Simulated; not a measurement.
C3H6N2 can be A, `C#CNCN`, or B, `CC1N=C1N`.

Program: an electronic-structure code. Geometries: PBE0-D4/def2-TZVP. ΔE: electronic, gas phase. CBS: MP2 limit from def2 TZ/QZ plus the TZ coupled-cluster correction, frozen cores. Functionals use def2-TZVPP. One conformer a species, not always the lowest.

Task: Which isomer does CCSD(T)/CBS put lower? Give the gap. (An estimate is asked.)

Result: The calculation gave: B, by 62.1 kJ/mol.

Task: Give E(B) − E(A) in kJ/mol with HF/def2-TZVPP, PBE0-D4, PBE-D4, MP2/def2-TZVPP, ωB97M-V, CCSD(T)/def2-TZVPP, CCSD/def2-TZVPP. (Best estimate.)

Result: The calculation gave: HF/def2-TZVPP -48.9, PBE0-D4 -84.3, PBE-D4 -85.9, MP2/def2-TZVPP -70.7, ωB97M-V -69.9, CCSD(T)/def2-TZVPP -66.3, CCSD/def2-TZVPP -62.8. None reverses the order clearly.

Largest T1 diagnostic: 0.012.

In def2-TZVPP, CCSD(T) changes the Hartree–Fock value by −17.4 kJ/mol (the triples alone add −3.5 kJ/mol) and MP2 changes it by −21.8 kJ/mol.

Wall-clock times of runs on species here: CCSD(T)/def2-TZVPP single point (2 runs), 1.7 to 1.9 min each. They ran on 4 threads of Arm Neoverse V2 or Intel Xeon Platinum 8259CL. Shared hosts; development build.
